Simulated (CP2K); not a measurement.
# A workflow on SiO2 (silicon dioxide molecule)

Aim: energy and forces (singlet SiO2, SVWN5/pcseg-1), then energy and gradient (singlet SiO2, SVWN5/pcseg-1), then energy and gradient (singlet SiO2, SVWN5/pcseg-1), then energy and forces (singlet SiO2, SVWN5/pcseg-1), then energy and gradient (singlet SiO2, SVWN5/pcseg-1), then energy and gradient (singlet SiO2, SVWN5/pcseg-1) of O2Si. The setting varied is the rel cutoff. 

The calculation is run with CP2K 2026.2.

6 further runs of the same task are left out: 6 set aside as unsound or not needed.

### Step 1. The molecule

SiO2: 3 atoms, total charge 0, spin state singlet. As SMILES, `O=[Si]=O`. Geometry: relaxed at GFN2-xTB.

Bond lengths: O1–Si2 1.491 Å, Si2–O3 1.491 Å. Angles: O1–Si2–O3 179.9°.

### Step 2. Energy and forces at SVWN5/pcseg-1 (run 1)

The input, run.inp:

```
&GLOBAL
    PROJECT run
    RUN_TYPE ENERGY_FORCE
    PRINT_LEVEL MEDIUM
&END GLOBAL

&FORCE_EVAL
    METHOD QUICKSTEP
    &DFT
        BASIS_SET_FILE_NAME ./pcseg_1.basis
        POTENTIAL_FILE_NAME POTENTIAL
        CHARGE 0
        MULTIPLICITY 1
        &QS
            METHOD GAPW
            EPS_DEFAULT 1.0E-10
        &END QS
        &MGRID
            CUTOFF 280
            REL_CUTOFF 40
            NGRIDS 4
        &END MGRID
        &POISSON
            PERIODIC NONE
            POISSON_SOLVER MULTIPOLE
        &END POISSON
        &SCF
            SCF_GUESS ATOMIC
            EPS_SCF 1.0E-06
            MAX_SCF 80
            ADDED_MOS 3
            &DIAGONALIZATION
                ALGORITHM STANDARD
            &END DIAGONALIZATION
            &MIXING
                METHOD BROYDEN_MIXING
                ALPHA 0.3
                NBUFFER 4
            &END MIXING
        &END SCF
        &XC
            &XC_FUNCTIONAL
                &LDA_X
                &END LDA_X
                &LDA_C_VWN
                &END LDA_C_VWN
            &END XC_FUNCTIONAL
        &END XC
        &PRINT
            &MOMENTS
                PERIODIC F
                REFERENCE COM
                MAX_MOMENT 1
            &END MOMENTS
            &MO ON
                ENERGIES T
                OCCUPATION_NUMBERS T
                NDIGITS 6
                &EACH
                    QS_SCF 0
                &END EACH
                ADD_LAST NUMERIC
            &END MO
            &HIRSHFELD OFF
            &END HIRSHFELD
        &END PRINT
    &END DFT
    &SUBSYS
        &CELL
            ABC [angstrom] 8.4 9.4 8
            PERIODIC NONE
        &END CELL
        &COORD
            O      0.691230     1.217290     0.513740
            Si    -0.000730     0.000440    -0.000160
            O     -0.690510    -1.217740    -0.513580
        &END COORD
        &TOPOLOGY
            &CENTER_COORDINATES
            &END CENTER_COORDINATES
        &END TOPOLOGY
        &KIND O
            BASIS_SET pcseg-1
            POTENTIAL ALL
        &END KIND
        &KIND Si
            BASIS_SET pcseg-1
            POTENTIAL ALL
        &END KIND
    &END SUBSYS
    &PRINT
        &FORCES ON
        &END FORCES
    &END PRINT
&END FORCE_EVAL
```

On the command line:

```bash
$ OMP_NUM_THREADS=2 cp2k.psmp -i run.inp -o run.out
```

What it wrote:

```text
CP2K| version string:                                       CP2K version 2026.2
[...]
 GLOBAL| Method name                                                        CP2K
[...]
 GLOBAL| Run type                                                   ENERGY_FORCE
[...]
 DFT| Spin restricted Kohn-Sham (RKS) calculation                            RKS
 DFT| Multiplicity                                                             1
[...]
 DFT| Charge                                                                   0
[...]
 FUNCTIONAL| LDA_X:
[...]
 FUNCTIONAL| LDA_C_VWN:
[...]
 QS| Method:                                                                GAPW
[...]
 QS| Density cutoff [a.u.]:                                                140.0
[...]
 QS| Relative density cutoff [a.u.]:                                        20.0
[...]
                             - Atoms:                                          3
[...]
                             - Spherical basis functions:                     46
[...]
 Number of electrons:                                                         30
[...]
     1 NoMix/Diag. 0.30E+00    0.2     0.63838733      -438.0537076684 -4.38E+02
[...]
    23 Broy./Diag. 0.30E+00    0.2     0.00000057      -437.6981837457  1.49E-05
  *** SCF run converged in    23 steps ***
[...]
  Overlap energy of the core charge distribution:               0.00000190015496
  Self energy of the core charge distribution:               -271.48064770046466
  Core Hamiltonian energy:                                   -174.72932210738259
  Hartree energy:                                              45.93477912796819
  Exchange-correlation energy:                                -12.92869226923891
[...]
                     Mulliken Population Analysis
 #  Atom  Element  Kind  Atomic population                           Net charge
       1     O        1          8.394443                             -0.394443
       2     Si       2         13.211171                              0.788829
       3     O        1          8.394386                             -0.394386
 # Total charge                             30.000000                  0.000000
[...]
  Dipole moment [Debye]
    X= -0.5482495E-02 Y=  0.3327118E-02 Z= -0.1210904E-02  Total=      0.0065264
  Decoupling Energy:                                               0.0001556369
 ENERGY| Total FORCE_EVAL ( QS ) energy [hartree]           -437.698184139407431
 FORCES| Atomic forces [hartree/bohr]
 FORCES|   Atom     x               y               z               |f|
 FORCES|      1  1.91824025E-02  3.39969089E-02  1.42852005E-02   4.15670703E-02
 FORCES|      2  8.61711595E-05  7.56696228E-05  4.72381675E-05   1.24027437E-04
 FORCES|      3 -1.92686064E-02 -3.40723795E-02 -1.43324554E-02   4.16848356E-02
 FORCES| Sum    -3.27542747E-08  1.98981397E-07 -1.66801462E-08
 FORCES| Total atomic force                                       2.02347884E-07
[...]
```

Run time: 7.2 s. Hardware: 2 threads of Intel Xeon 6975P-C (Granite Rapids), shared host; peak memory 0.58 GiB.

### Step 3. The distorted shape: energy and gradient at SVWN5/pcseg-1 (run 2)

The input, qs.inp:

```
&GLOBAL
    PROJECT qs
    RUN_TYPE ENERGY_FORCE
    PRINT_LEVEL MEDIUM
&END GLOBAL

&FORCE_EVAL
    METHOD QS
    &DFT
        BASIS_SET_FILE_NAME ./pcseg_1.basis
        POTENTIAL_FILE_NAME POTENTIAL
        CHARGE 0
        MULTIPLICITY 1
        &QS
            METHOD GAPW
            EPS_DEFAULT 1.0E-10
        &END QS
        &MGRID
            CUTOFF 280
            REL_CUTOFF 40
            NGRIDS 4
        &END MGRID
        &POISSON
            PERIODIC NONE
            POISSON_SOLVER MULTIPOLE
        &END POISSON
        &SCF
            SCF_GUESS ATOMIC
            EPS_SCF 1.0E-06
            MAX_SCF 80
            ADDED_MOS 3
            &DIAGONALIZATION
                ALGORITHM STANDARD
            &END DIAGONALIZATION
            &MIXING
                METHOD BROYDEN_MIXING
                ALPHA 0.3
                NBUFFER 4
            &END MIXING
        &END SCF
        &XC
            &XC_FUNCTIONAL
                &LDA_X
                &END LDA_X
                &LDA_C_VWN
                &END LDA_C_VWN
            &END XC_FUNCTIONAL
        &END XC
        &PRINT
            &MOMENTS
                PERIODIC F
                REFERENCE COM
                MAX_MOMENT 1
            &END MOMENTS
            &MO ON
                ENERGIES T
                OCCUPATION_NUMBERS T
                NDIGITS 6
                &EACH
                    QS_SCF 0
                &END EACH
                ADD_LAST NUMERIC
            &END MO
            &HIRSHFELD OFF
            &END HIRSHFELD
        &END PRINT
    &END DFT
    &SUBSYS
        &CELL
            ABC [angstrom] 8.5 9.7 8.1
            PERIODIC NONE
        &END CELL
        &COORD
            O      0.829180     1.460916     0.616420
            Si     0.137220     0.244066     0.102520
            O     -0.690510    -1.217740    -0.513580
        &END COORD
        &TOPOLOGY
            &CENTER_COORDINATES
            &END CENTER_COORDINATES
        &END TOPOLOGY
        &KIND O
            BASIS_SET pcseg-1
            POTENTIAL ALL
        &END KIND
        &KIND Si
            BASIS_SET pcseg-1
            POTENTIAL ALL
        &END KIND
    &END SUBSYS
    &PRINT
        &FORCES ON
        &END FORCES
    &END PRINT
&END FORCE_EVAL
```

On the command line:

```bash
$ OMP_NUM_THREADS=2 cp2k.psmp qs.inp > qs.out
```

What it wrote (excerpt; [...] marks lines left out):

```text
CP2K| version string:                                       CP2K version 2026.2
[...]
 GLOBAL| Method name                                                        CP2K
[...]
 GLOBAL| Run type                                                   ENERGY_FORCE
[...]
 DFT| Spin restricted Kohn-Sham (RKS) calculation                            RKS
 DFT| Multiplicity                                                             1
[...]
 DFT| Charge                                                                   0
[...]
 FUNCTIONAL| LDA_X:
[...]
 FUNCTIONAL| LDA_C_VWN:
[...]
 QS| Method:                                                                GAPW
[...]
 QS| Density cutoff [a.u.]:                                                140.0
[...]
 QS| Relative density cutoff [a.u.]:                                        20.0
[...]
                             - Atoms:                                          3
[...]
                             - Spherical basis functions:                     46
[...]
 Number of electrons:                                                         30
[...]
     1 NoMix/Diag. 0.30E+00    0.2     0.63466976      -437.8139779208 -4.38E+02
[...]
    27 Broy./Diag. 0.30E+00    0.2     0.00000071      -437.6561471616  3.95E-06
  *** SCF run converged in    27 steps ***
[...]
  Overlap energy of the core charge distribution:               0.00000094983907
  Self energy of the core charge distribution:               -271.48064770046466
  Core Hamiltonian energy:                                   -175.16807494939482
  Hartree energy:                                              46.32428816800873
  Exchange-correlation energy:                                -12.79637716739409
[...]
                     Mulliken Population Analysis
 #  Atom  Element  Kind  Atomic population                           Net charge
       1     O        1          8.363595                             -0.363595
       2     Si       2         13.162747                              0.837253
       3     O        1          8.473658                             -0.473658
 # Total charge                             30.000000                  0.000000
[...]
  Dipole moment [Debye]
    X=  0.3163341E+00 Y=  0.5626590E+00 Z=  0.2390644E+00  Total=      0.6883344
  Decoupling Energy:                                               0.0002059886
 ENERGY| Total FORCE_EVAL ( QS ) energy [hartree]           -437.656147660551142
[...]
```

It took 7.2 s on 2 threads of Intel Xeon 6975P-C (Granite Rapids), shared host; peak memory 0.6 GiB.

### Step 4. Energy and forces at SVWN5/pcseg-1 (run 3)

The input, run.inp:

```
&GLOBAL
    PROJECT run
    RUN_TYPE ENERGY_FORCE
    PRINT_LEVEL MEDIUM
&END

&FORCE_EVAL
    METHOD QUICKSTEP
    &DFT
        BASIS_SET_FILE_NAME ./pcseg_1.basis
        POTENTIAL_FILE_NAME POTENTIAL
        &QS
            METHOD GAPW
            EPS_DEFAULT 1.0E-10
        &END
        &MGRID
            CUTOFF 280
            REL_CUTOFF 60
            NGRIDS 4
        &END
        &POISSON
            PERIODIC NONE
            POISSON_SOLVER MULTIPOLE
        &END
        &SCF
            SCF_GUESS ATOMIC
            EPS_SCF 1.0E-06
            MAX_SCF 80
            ADDED_MOS 3
            &DIAGONALIZATION
                ALGORITHM STANDARD
            &END
            &MIXING
                METHOD BROYDEN_MIXING
                ALPHA 0.3
                NBUFFER 4
            &END
        &END
        &XC
            &XC_FUNCTIONAL
                &LDA_X
                &END
                &LDA_C_VWN
                &END
            &END
        &END
        &PRINT
            &MOMENTS
                PERIODIC F
                REFERENCE COM
                MAX_MOMENT 1
            &END
            &MO ON
                ENERGIES T
                OCCUPATION_NUMBERS T
                NDIGITS 6
                &EACH
                    QS_SCF 0
                &END
                ADD_LAST NUMERIC
            &END
            &HIRSHFELD OFF
            &END
        &END
    &END
    &SUBSYS
        &CELL
            ABC 8.4 9.4 8
            PERIODIC NONE
        &END
        &COORD
            O      0.691230     1.217290     0.513740
            Si    -0.000730     0.000440    -0.000160
            O     -0.690510    -1.217740    -0.513580
        &END
        &TOPOLOGY
            &CENTER_COORDINATES
            &END
        &END
        &KIND O
            BASIS_SET pcseg-1
            POTENTIAL ALL
        &END
        &KIND Si
            BASIS_SET pcseg-1
            POTENTIAL ALL
        &END
    &END
    &PRINT
        &FORCES ON
        &END
    &END
&END
```

On the command line:

```bash
$ OMP_NUM_THREADS=2 cp2k.psmp run.inp > run.out
```

What it wrote (excerpt; [...] marks lines left out):

```text
CP2K| version string:                                       CP2K version 2026.2
[...]
 GLOBAL| Method name                                                        CP2K
[...]
 GLOBAL| Run type                                                   ENERGY_FORCE
[...]
 DFT| Spin restricted Kohn-Sham (RKS) calculation                            RKS
 DFT| Multiplicity                                                             1
[...]
 DFT| Charge                                                                   0
[...]
 FUNCTIONAL| LDA_X:
[...]
 FUNCTIONAL| LDA_C_VWN:
[...]
 QS| Method:                                                                GAPW
[...]
 QS| Density cutoff [a.u.]:                                                140.0
[...]
 QS| Relative density cutoff [a.u.]:                                        30.0
[...]
                             - Atoms:                                          3
[...]
                             - Spherical basis functions:                     46
[...]
 Number of electrons:                                                         30
[...]
     1 NoMix/Diag. 0.30E+00    0.2     0.63837839      -438.0536996647 -4.38E+02
[...]
    23 Broy./Diag. 0.30E+00    0.2     0.00000057      -437.6981831161  1.49E-05
  *** SCF run converged in    23 steps ***
[...]
  Overlap energy of the core charge distribution:               0.00000190015496
  Self energy of the core charge distribution:               -271.48064770046466
  Core Hamiltonian energy:                                   -174.72931424717169
  Hartree energy:                                              45.93477295515238
  Exchange-correlation energy:                                -12.92869677420943
[...]
                     Mulliken Population Analysis
 #  Atom  Element  Kind  Atomic population                           Net charge
       1     O        1          8.394444                             -0.394444
       2     Si       2         13.211167                              0.788833
       3     O        1          8.394388                             -0.394388
 # Total charge                             30.000000                  0.000000
[...]
  Dipole moment [Debye]
    X= -0.5482479E-02 Y=  0.3327297E-02 Z= -0.1210864E-02  Total=      0.0065265
  Decoupling Energy:                                               0.0001556389
 ENERGY| Total FORCE_EVAL ( QS ) energy [hartree]           -437.698183512825437
[...]
```

Wall time 6.3 s (2 threads of Intel Xeon 6975P-C (Granite Rapids), shared host); peak memory 0.57 GiB.

Runs 4 to 5 aren't shown in full; the table further down has their settings and results.

### Step 5. The distorted shape: energy and forces at SVWN5/pcseg-1 (run 6)

The input, job.inp:

```
&GLOBAL
  PROJECT_NAME job
  RUN_TYPE ENERGY_FORCE
  PRINT_LEVEL MEDIUM
&END GLOBAL

&FORCE_EVAL
  METHOD QS
  &DFT
    BASIS_SET_FILE_NAME ./pcseg_1.basis
    POTENTIAL_FILE_NAME POTENTIAL
    &QS
      METHOD GAPW
      EPS_DEFAULT 1.0E-10
    &END QS
    ! plane-wave cutoff in Ry
    &MGRID
      CUTOFF 280
      REL_CUTOFF 80
      NGRIDS 4
    &END MGRID
    &POISSON
      PERIODIC NONE
      POISSON_SOLVER MULTIPOLE
    &END POISSON
    ! self-consistent field
    &SCF
      SCF_GUESS ATOMIC
      EPS_SCF 1.0E-06
      MAX_SCF 80
      ADDED_MOS 3
      &DIAGONALIZATION
        ALGORITHM STANDARD
      &END DIAGONALIZATION
      &MIXING
        METHOD BROYDEN_MIXING
        ALPHA 0.3
        NBUFFER 4
      &END MIXING
    &END SCF
    &XC
      &XC_FUNCTIONAL
        &LDA_X
        &END LDA_X
        &LDA_C_VWN
        &END LDA_C_VWN
      &END XC_FUNCTIONAL
    &END XC
    &PRINT
      &MOMENTS
        PERIODIC F
        REFERENCE COM
        MAX_MOMENT 1
      &END MOMENTS
      &MO ON
        ENERGIES T
        OCCUPATION_NUMBERS T
        NDIGITS 6
        &EACH
          QS_SCF 0
        &END EACH
        ADD_LAST NUMERIC
      &END MO
      &HIRSHFELD OFF
      &END HIRSHFELD
    &END PRINT
  &END DFT
  ! atoms, cell and kinds
  &SUBSYS
    &CELL
      ABC 8.5 9.7 8.1
      PERIODIC NONE
    &END CELL
    &COORD
      O      0.829180     1.460916     0.616420
      Si     0.137220     0.244066     0.102520
      O     -0.690510    -1.217740    -0.513580
    &END COORD
    &TOPOLOGY
      &CENTER_COORDINATES
      &END CENTER_COORDINATES
    &END TOPOLOGY
    &KIND O
      BASIS_SET pcseg-1
      POTENTIAL ALL
    &END KIND
    &KIND Si
      BASIS_SET pcseg-1
      POTENTIAL ALL
    &END KIND
  &END SUBSYS
  &PRINT
    &FORCES ON
    &END FORCES
  &END PRINT
&END FORCE_EVAL
```

On the command line:

```bash
$ OMP_NUM_THREADS=2 cp2k.psmp -i job.inp > job.out 2>&1
```

What it wrote (excerpt; [...] marks lines left out):

```text
CP2K| version string:                                       CP2K version 2026.2
[...]
 GLOBAL| Method name                                                        CP2K
[...]
 GLOBAL| Run type                                                   ENERGY_FORCE
[...]
 DFT| Spin restricted Kohn-Sham (RKS) calculation                            RKS
 DFT| Multiplicity                                                             1
[...]
 DFT| Charge                                                                   0
[...]
 FUNCTIONAL| LDA_X:
[...]
 FUNCTIONAL| LDA_C_VWN:
[...]
 QS| Method:                                                                GAPW
[...]
 QS| Density cutoff [a.u.]:                                                140.0
[...]
 QS| Relative density cutoff [a.u.]:                                        40.0
[...]
                             - Atoms:                                          3
[...]
                             - Spherical basis functions:                     46
[...]
 Number of electrons:                                                         30
[...]
     1 NoMix/Diag. 0.30E+00    0.2     0.63466525      -437.8139656005 -4.38E+02
[...]
    27 Broy./Diag. 0.30E+00    0.2     0.00000071      -437.6561443156  3.96E-06
  *** SCF run converged in    27 steps ***
[...]
  Overlap energy of the core charge distribution:               0.00000094983907
  Self energy of the core charge distribution:               -271.48064770046466
  Core Hamiltonian energy:                                   -175.16806417627217
  Hartree energy:                                              46.32428270672303
  Exchange-correlation energy:                                -12.79638333019851
[...]
                     Mulliken Population Analysis
 #  Atom  Element  Kind  Atomic population                           Net charge
       1     O        1          8.363601                             -0.363601
       2     Si       2         13.162730                              0.837270
       3     O        1          8.473669                             -0.473669
 # Total charge                             30.000000                  0.000000
[...]
  Dipole moment [Debye]
    X=  0.3163478E+00 Y=  0.5626792E+00 Z=  0.2390584E+00  Total=      0.6883551
  Decoupling Energy:                                               0.0002059940
 ENERGY| Total FORCE_EVAL ( QS ) energy [hartree]           -437.656144815899381
[...]
```

Run time: 7.2 s. Hardware: 2 threads of Intel Xeon 6975P-C (Granite Rapids), shared host; peak memory 0.6 GiB.

### Step 6. Overview of the runs

| run | rel cutoff | cell | partner | energy (Eh) | dipole moment (D) | HOMO energy (eV) | LUMO energy (eV) | wall time |
| --- | --- | --- | --- | --- | --- | --- | --- | --- |
| 1 | 40 | (8.4, 9.4, 8) | base | -437.698184 | 0.01 | -8.56 | -4.47 | 7.2 s |
| 2 | 40 | (8.5, 9.7, 8.1) | Si2–O3 1.79 Å | -437.656148 | 0.69 | -7.76 | -5.25 | 7.2 s |
| 3 | 60 | (8.4, 9.4, 8) | base | -437.698184 | 0.01 | -8.56 | -4.47 | 6.3 s |
| 4 | 60 | (8.5, 9.7, 8.1) | Si2–O3 1.79 Å | -437.656145 | 0.69 | -7.76 | -5.25 | 7.2 s |
| 5 | 80 | (8.4, 9.4, 8) | base | -437.698184 | 0.01 | -8.56 | -4.47 | 6.3 s |
| 6 | 80 | (8.5, 9.7, 8.1) | Si2–O3 1.79 Å | -437.656145 | 0.69 | -7.76 | -5.25 | 7.2 s |

### Step 7. Outcome

| quantity | value |
| --- | --- |
| distorted shape, run 6: total energy | -437.65614 Eh |
| distorted shape, run 6: dipole moment | 0.69 D |
| distorted shape, run 6: HOMO energy | -7.76 eV |
| distorted shape, run 6: LUMO energy | -5.25 eV |
| distorted shape, run 6: HOMO–LUMO gap | 2.52 eV |
| distorted shape, run 6: largest force on an atom | 9.185 eV/Å |
| energy change with the Si2–O3 bond stretched from 1.491 to 1.789 Å (run 1, rel cutoff 40) | 1.144 eV |
| energy change with the Si2–O3 bond stretched from 1.491 to 1.789 Å (run 3, rel cutoff 60) | 1.144 eV |
| energy change with the Si2–O3 bond stretched from 1.491 to 1.789 Å (run 5, rel cutoff 80) | 1.144 eV |

What this shows: With the Si2–O3 bond stretched from 1.491 to 1.789 Å the energy rises by 1.14 eV (110 kJ/mol). The first shape isn't relaxed at this level, so the change isn't measured from a minimum. With the Si2–O3 bond stretched from 1.491 to 1.789 Å the energy rises by 1.14 eV (26 kcal/mol). All runs together took 42 s, the longest 7.2 s.
